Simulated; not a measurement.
Results of PBEsol (PAW) for chalcopyrite AgGaSe2.

Settings: plane-wave cutoff 520 eV, 8×8×8 k mesh, Fermi–Dirac smearing 0.01 eV, no spin polarisation, scalar-relativistic PAW data made under PBE.

On both sides of the equilibrium volume: at 23.805 Å³/atom the pressure is 1.28 GPa and the direct gap at Γ 0.283 eV; at 24.777 Å³/atom they are -1.14 GPa and 0.178 eV. The fitted bulk modulus is 60.3 GPa.

Q: Work out the volume deformation potential of this gap and its pressure coefficient, in two ways.

A: a_V = dE_g/d ln V = (0.178 − 0.283)/ln(24.777/23.805) = -2.62 eV. Since dP = −B d ln V, dE_g/dP = −a_V/B = 43 meV/GPa. Straight from the pressures: (0.283 − 0.178)/(1.28 − (-1.14)) = 43 meV/GPa. At this level and over this range the gap at Γ widens under pressure.

Spin–orbit coupling is not included.

Note: the bulk modulus comes from volumes at which shape and atoms were relaxed.

The program is a quantum-chemistry and plane-wave code.
